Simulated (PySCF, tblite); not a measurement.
Breaking a bond: CHF3, SMILES FC(F)F. The C2–H5 bond (C2 also carries F, F, F; H5 carries nothing else) is varied alone, starting from the PBE0/def2-TZVP optimised geometry.

- RKS-PBE0 = restricted PBE0/def2-TZVP run with PySCF
- UKS-PBE0 = PySCF with unrestricted PBE0/def2-TZVP
- GFN2-xTB, 300 K electronic temperature (tblite)
- UHF/def2-TZVP (PySCF)
- RHF/def2-TZVP (PySCF)

Energies are in kcal/mol, each relative to the lowest point of its own curve near equilibrium.

| R / Å | RKS-PBE0 | UKS-PBE0 | GFN2-xTB | UHF | RHF |
|---|---|---|---|---|---|
| 0.81 | 56.4 | 56.4 | 59.2 | 53.8 | 53.8 |
| 0.87 | 30.4 | 30.4 | 31.8 | 28.1 | 28.1 |
| 0.94 | 12.3 | 12.3 | 13.0 | 10.5 | 10.5 |
| 0.98 | 6.1 | 6.1 | 6.7 | 4.8 | 4.8 |
| 1.03 | 1.7 | 1.7 | 2.1 | 1.0 | 1.0 |
| 1.07 | 0.2 | 0.2 | ___ | 0.0 | 0.0 |
| 1.09 | 0.0 | 0.0 | 0.0 | 0.1 | 0.1 |
| 1.13 | 0.5 | 0.5 | 0.2 | 1.2 | 1.2 |
| 1.17 | 2.0 | 2.0 | 1.2 | 3.3 | 3.3 |
| 1.19 | 3.1 | 3.1 | 2.1 | 4.7 | 4.7 |
| 1.28 | 9.7 | 9.7 | 7.4 | 13.0 | 13.0 |
| 1.34 | 15.4 | 15.4 | ___ | 19.7 | 19.7 |
| 1.46 | 28.1 | 28.1 | ___ | 34.9 | 34.9 |
| 1.65 | 49.3 | 49.3 | 39.9 | 60.1 | 60.3 |
| 1.81 | 66.3 | 66.3 | 54.5 | 74.5 | 80.9 |
| 1.96 | 80.9 | 80.9 | ___ | 82.0 | 98.9 |
| 2.18 | 99.4 | 95.2 | 83.2 | 87.5 | 122.4 |
| 2.40 | 114.8 | 102.4 | 96.3 | 90.0 | 142.5 |
| 2.70 | 131.2 | 106.8 | 109.3 | ___ | 165.1 |
| 2.97 | 142.3 | 108.4 | 117.0 | 91.8 | ___ |
| 3.24 | 150.7 | 109.1 | — | 92.0 | 194.5 |

Problem. What belongs in the gaps?

Solution. 
- 1.07, GFN2-xTB: 0.3
- 1.34, GFN2-xTB: 11.9
- 1.46, GFN2-xTB: 22.3
- 1.96, GFN2-xTB: 67.1
- 2.70, UHF: 91.4
- 2.97, RHF: 181.3

A dash means that the run gave no value there, or that the column was ended at a point which the program doubted or which failed a test of continuity chosen for this set; such a test can also cut sound points.

The restricted form behind RKS-PBE0, RHF keeps the bonding electrons paired and can't separate into open-shell fragments. The unrestricted determinant behind UKS-PBE0 is spin-contaminated at 2.18 to 3.24 Å (<S²> up to 1.0, against 0.00 for a pure singlet). The unrestricted determinant behind UHF is spin-contaminated at 1.65 to 3.24 Å (<S²> up to 1.0, against 0.00 for a pure singlet).
